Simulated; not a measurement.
# Volume per atom (Å³) in related cells

A. Ag (fcc, Fm-3m)
B. Au (fcc, Fm-3m)

Computed with an electronic-structure code (plane waves, PAW), the program's default PAW set. Each column's cells are at rest at that level. The structures are the rest points that the relaxations reached, not proven lowest.

| system | PBE |
|---|---|
| A | 17.84 |
| B | 17.97 |

With PBE the value of B exceeds that of A by 0.13 Å³.

The program is a quantum-chemistry and plane-wave code.
